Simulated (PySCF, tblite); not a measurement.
# C3H4N2: metal-cation adducts, part 4 of 4

tblite 0.8.0 and PySCF 2.14.0. Atoms count from 0.

## 26. Optimising the geometry at PBE0-D3(BJ)/def2-SVP

This step treats C3H4N2Zn (+2), `c1cn[nH]c1.[Zn+2]`.

What the job is given:

```
{"job": {"xc": "PBE0", "basis": "def2-SVP", "d3": "d3bj", "grid": 1, "kind": "geom"}, "charge": 2, "multiplicity": 1}
C      0.182073     0.784871    -0.468568
C      1.284628    -0.170744    -0.166384
N      0.751628    -1.187074     0.376936
N     -0.604574    -1.131132     0.346643
C     -1.031434     0.004480    -0.100354
H      0.317240     1.716904     0.129630
H      2.358572    -0.023446    -0.221495
H     -1.134632    -1.944674     0.699862
H     -2.073514     0.317753    -0.132267
Zn    -0.031260     1.679574    -2.401674
```

The program printed:

```text
step   0  E = -2003.92353841  max force = 0.045627
step   1  E = -2003.93120596  max force = 0.009231
step   2  E = -2003.93121423  max force = 0.014974
step   3  E = -2003.93204397  max force = 0.005302
step   4  E = -2003.93211766  max force = 0.007128
step   5  E = -2003.93233649  max force = 0.002409
step   6  E = -2003.93244640  max force = 0.002518
step   7  E = -2003.93255564  max force = 0.001723
step   8  E = -2003.93264992  max force = 0.000827
step   9  E = -2003.93266729  max force = 0.000603
step  10  E = -2003.93266999  max force = 0.000351
optimisation converged
```

It took 1.8 min on 1 thread of Arm Neoverse N1, shared host.

The steps of the relaxation:

```
step  energy from step 0 (eV)  largest force component (eV/Å)
   0                   0.0000                          2.3462
   1                  -0.2086                          0.4747
   2                  -0.2089                          0.7700
   3                  -0.2314                          0.2726
   4                  -0.2335                          0.3665
   5                  -0.2394                          0.1239
   6                  -0.2424                          0.1295
   7                  -0.2454                          0.0886
   8                  -0.2479                          0.0425
   9                  -0.2484                          0.0310
  10                  -0.2485                          0.0180
```

Close pairs (by a distance rule), those that changed most:

```
  bond  before (Å)  after (Å)  change (Å)
C0–Zn9       2.141      2.026      -0.115
 C1–N2       1.270      1.289      +0.019
 C0–C4       1.489      1.471      -0.018
 N2–N3       1.358      1.371      +0.013
 C1–H6       1.085      1.095      +0.010
 C4–H8       1.089      1.096      +0.007
 N3–C4       1.293      1.298      +0.005
 C0–H5       1.116      1.110      -0.005
```

The end geometry stands in the next job.

```
                         at the end point                value
  point group (found at 0.08 Å tolerance)                   C1
rotational constants (GHz, main isotopes)  6.848, 1.517, 1.362
```

## 27. Single point (C3H4N2Zn (+2)): wB97X-D3(BJ)/def2-TZVP

Geometry: PBE0-D3(BJ)/def2-SVP.

What the job is given:

```
{"job": {"kind": "sp", "xc": "wB97X", "basis": "def2-TZVP", "d3": "d3bj", "grid": 2}, "charge": 2, "multiplicity": 1}
C      0.179564     0.840753    -0.402694
C      1.241440    -0.156017    -0.103498
N      0.733017    -1.273217     0.290714
N     -0.626654    -1.096418     0.289549
C     -1.035981     0.080173    -0.075941
H      0.266361     1.854718     0.041485
H      2.327264    -0.018383    -0.144962
H     -1.209465    -1.883203     0.607814
H     -2.089464     0.380857    -0.061580
Zn     0.233126     1.315249    -2.371871
```

The program printed:

```text
coarse grid: 43112 points
cycle   1  E = -2004.8115470871  dE =  1.767e+00  |g| = 9.221e-01  |ddm| = 2.661e+00
cycle   2  E = -2004.8326765494  dE = -2.113e-02  |g| = 1.296e+00  |ddm| = 1.316e+00
cycle   3  E = -2004.9686577785  dE = -1.360e-01  |g| = 1.285e-01  |ddm| = 4.048e-01
cycle   4  E = -2004.9718336687  dE = -3.176e-03  |g| = 7.595e-02  |ddm| = 1.697e-01
cycle   5  E = -2004.9728052130  dE = -9.715e-04  |g| = 2.211e-02  |ddm| = 7.550e-02
cycle   6  E = -2004.9729307318  dE = -1.255e-04  |g| = 8.071e-03  |ddm| = 2.623e-02
cycle   7  E = -2004.9729589013  dE = -2.817e-05  |g| = 3.146e-03  |ddm| = 1.277e-02
cycle   8  E = -2004.9729649273  dE = -6.026e-06  |g| = 1.498e-03  |ddm| = 7.451e-03
final grid: 90136 points
cycle   9  E = -2004.9729500279  dE = -4.526e-07  |g| = 1.644e-03  |ddm| = 2.466e-03
cycle  10  E = -2004.9729499257  dE =  1.022e-07  |g| = 2.206e-03  |ddm| = 1.777e-03
cycle  11  E = -2004.9729505906  dE = -6.649e-07  |g| = 2.188e-04  |ddm| = 9.124e-04
cycle  12  E = -2004.9729506119  dE = -2.127e-08  |g| = 1.314e-04  |ddm| = 2.499e-04
cycle  13  E = -2004.9729506281  dE = -1.622e-08  |g| = 5.993e-05  |ddm| = 4.466e-04
cycle  14  E = -2004.9729506294  dE = -1.285e-09  |g| = 1.015e-05  |ddm| = 8.919e-05
converged SCF energy = -2004.9729506294
```

It took 30 s on 1 thread of Arm Neoverse N1, shared host; peak memory 0.8 GiB.

## 28. Metal-cation adducts: wB97X-D3(BJ)/def2-TZVP

This step combines the energies above: geometries from PBE0-D3(BJ)/def2-SVP, zero-point and thermal terms from GFN2-xTB.

What the job is given:

```
{"job": {"kind": "mc", "partners": ["Ag+", "Na+", "Zn2+"], "geom": {"xc": "PBE0", "basis": "def2-SVP", "d3": "d3bj", "grid": 1}, "level": {"xc": "wB97X", "basis": "def2-TZVP", "d3": "d3bj"}}, "charge": 0, "multiplicity": 1}
C      0.170137     1.000671     0.095251
C      1.221862     0.077468    -0.101919
N      0.769898    -1.164457    -0.206688
N     -0.547875    -1.053810    -0.080725
C     -0.968853     0.219150     0.102696
H      0.231686     2.079426     0.215355
H      2.291587     0.273251    -0.171268
H     -1.120378    -1.886296    -0.127865
H     -2.021380     0.467638     0.222223
```

Output (the driver's rows laid out field by field):

```text
metal-cation adducts, wB97X-D3(BJ)/def2-TZVP // PBE0-D3(BJ)/def2-SVP

row 1
  formula                 C3H4AgN2
  charge                  1
  multiplicity            1
  smiles                  c1cn[nH]c1.[Ag+]
  kept                    yes
  pieces                  1
  point_group             Cs
  partner                 Ag+
  start_atom              2
  bound_to                2 N 2.135
  nearest                 2 N 2.135
  parent_bonds_kept       yes
  electronic              213.89
  enthalpy                213.67
  free_energy             182.97

row 2
  formula                 C3H4AgN2
  charge                  1
  multiplicity            1
  smiles                  c1cn[nH]c1.[Ag+]
  kept                    yes
  pieces                  1
  point_group             C1
  partner                 Ag+
  start_atom              0
  bound_to                0 C 2.263
  nearest                 0 C 2.263
  parent_bonds_kept       yes
  faults                  thermal_terms_from_another_structure
  electronic              169.2
  enthalpy                172.52
  free_energy             142.39

row 3
  formula                 C3H4N2Na
  charge                  1
  multiplicity            1
  smiles                  c1cn[nH]c1.[Na+]
  kept                    yes
  pieces                  1
  point_group             Cs
  partner                 Na+
  start_atom              2
  bound_to                2 N 2.272
  nearest                 2 N 2.272
  parent_bonds_kept       yes
  electronic              141.25
  enthalpy                140.86
  free_energy             112.69
  partner_charge          0.911

row 4
  formula                 C3H4N2Zn
  charge                  2
  multiplicity            1
  smiles                  c1cn[nH]c1.[Zn+2]
  kept                    yes
  pieces                  1
  point_group             C1
  partner                 Zn2+
  start_atom              2
  bound_to                2 N 1.888
  nearest                 2 N 1.888
  parent_bonds_kept       yes
  electronic              679.85
  enthalpy                688.98
  free_energy             657.52
  partner_charge          1.596

row 5
  formula                 C3H4N2Zn
  charge                  2
  multiplicity            1
  smiles                  c1cn[nH]c1.[Zn+2]
  kept                    yes
  pieces                  1
  point_group             C1
  partner                 Zn2+
  start_atom              0
  bound_to                0 C 2.026
  nearest                 0 C 2.026
  parent_bonds_kept       yes
  electronic              637.29
  enthalpy                647.91
  free_energy             616.45
  partner_charge          1.409
```

Wall time 11 min (1 thread of Arm Neoverse N1, shared host); peak memory 0.8 GiB.

Some single points behind these values are not shown above.

Energy given off on binding (kJ/mol, gas phase, 298 K for the thermal columns):

```
   partner  nearest atom  electronic  enthalpy  free energy
 Ag+ at N2    N2, 2.13 Å       213.9     213.7        183.0
 Ag+ at C0    C0, 2.26 Å       169.2     172.5        142.4
       Na+    N2, 2.27 Å       141.2     140.9        112.7
Zn2+ at N2    N2, 1.89 Å       679.9     689.0        657.5
Zn2+ at C0    C0, 2.03 Å       637.3     647.9        616.5
```

The driver flags rows whose values are rough: thermal terms taken from another structure (Ag+).

## 29. What came out

What follows sums up all 4 parts.

| quantity | value |
| --- | --- |
| strongest single infrared mode (GFN2-xTB) | 661 cm⁻¹, 48 km/mol |
| zero-point energy (GFN2-xTB) | 43.4 kcal/mol |
| point group | Cs |
| rotational constants (main isotopes) | 9.70, 9.49, 4.80 GHz |
| binding enthalpy (−ΔH), Ag+ at N2 (wB97X-D3(BJ)/def2-TZVP) | 213.7 kJ/mol |
| binding enthalpy (−ΔH), Ag+ at C0 (wB97X-D3(BJ)/def2-TZVP) | 172.5 kJ/mol |
| binding enthalpy (−ΔH), Na+ (wB97X-D3(BJ)/def2-TZVP) | 140.9 kJ/mol |
| binding enthalpy (−ΔH), Zn2+ at N2 (wB97X-D3(BJ)/def2-TZVP) | 689.0 kJ/mol |
| binding enthalpy (−ΔH), Zn2+ at C0 (wB97X-D3(BJ)/def2-TZVP) | 647.9 kJ/mol |

No mode is imaginary among the 21: a minimum at this level. The strongest single mode, at 661 cm⁻¹, moves mainly H7 and N2. GFN2-xTB is a fitted tight-binding method: band positions and strengths are rough. Its intensities can rank the bands wrongly. Over 2 steps the energy fell by 0.031 eV; of the close pairs, C1–H6 changed most, 1.071 to 1.090 Å (PBE0/def2-SVP). Steps that list no spin-orbit terms leave them out, which matters at and beside the heavy atoms. At wB97X-D3(BJ)/def2-TZVP the binding enthalpy (−ΔH) runs from 140.9 kJ/mol (Na+) to 689.0 kJ/mol (Zn2+ at N2). The driver flags rows whose values are rough: thermal terms taken from another structure (Ag+).
